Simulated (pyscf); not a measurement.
# Hydrogen abstraction: [H₃C–Ga–Cl]• (SMILES [CH3][Ga][Cl]) + CH₄ (SMILES C) -> H₃C–GaH–Cl (SMILES [CH3][GaH][Cl]) + CH₃• (SMILES [CH3])

Gas phase, doublet surface, charge 0. Bonds broken: C3–H11. Bonds formed: Ga2–H11. Structures and frequencies: ωB97X-D3(BJ)/def2-SVP in PySCF.

Transition state (Å):

```xyz
11

C     -0.0353    -1.9289     0.1980
Ga    -0.2564    -0.0667    -0.3491
C     -0.9932     1.1713     1.5699
Cl    -1.7250     0.3950    -1.8809
H      0.6427    -2.0186     1.0598
H     -1.0161    -2.3522     0.4675
H      0.3723    -2.5230    -0.6340
H     -0.6267     0.5562     2.4000
H     -0.8716     2.2488     1.7232
H     -2.0026     0.9156     1.2159
H      0.2157     1.2336     0.4687
```

One imaginary mode, 1297i cm⁻¹; descent along it reached the two sides named, in the forms told below.

| bond | change | reactant side (Å) | saddle | product side |
|---|---|---|---|---|
| C3–H11 | breaks | 1.102 | 1.636 | 3.0 |
| Ga2–H11 | forms | 2.8 | 1.607 | 1.564 |

Electronic energies relative to the separated reactants (eV):

| level | barrier | reaction energy | reverse barrier |
|---|---|---|---|
| ωB97X-D3(BJ)/def2-TZVP | 1.45 | +1.27 | 0.18 |
| PBE/def2-TZVP | 1.41 | +1.44 | -0.03 |
| r²SCAN/def2-TZVP | 1.33 | +1.23 | 0.09 |
| B3LYP-D3(BJ)/def2-TZVP | 1.53 | +1.36 | 0.17 |
| PBE0-D3(BJ)/def2-TZVP | 1.40 | +1.33 | 0.07 |
| M06-2X/def2-TZVP | 1.58 | +1.44 | 0.14 |
| ωB97M-D3(BJ)/def2-TZVP | 1.57 | +1.33 | 0.24 |
| HF/def2-TZVP | 2.02 | +0.96 | 1.06 |

With ωB97M-D3(BJ)/def2-TZVP energies and thermal terms (ideal gas, 1 atm, RRHO with modes under 100 cm⁻¹ raised to 100, one conformer), in eV. The structure used for H₃C–GaH–Cl keeps one soft imaginary mode, 16i cm⁻¹:

| T (K) | ΔH‡ | ΔG‡ | ΔH |
|---|---|---|---|
| 298 | 1.45 | 1.83 | +1.14 |
| 600 | 1.49 | 2.20 | +1.18 |
| 900 | 1.54 | 2.54 | +1.21 |
| 1200 | 1.58 | 2.87 | +1.24 |

On the product side the descent ends in a bound adduct, 0.39 eV under the separated species and 0.58 eV under the saddle at ωB97X-D3(BJ)/def2-TZVP. At PBE the saddle lies under the separated products, which points to a path from their complex (located at ωB97X-D3(BJ) alone), and parting the products costs more than the saddle. This saddle turned up in a search for another step; its sides and bond changes are read from the two ends of the descent. This is the saddle that the search found; another between the same sides may lie lower. The angle at the transferred H is 95°: a side-on saddle, likely not the lowest. Elements up to Kr have no core potential and no relativistic terms here.
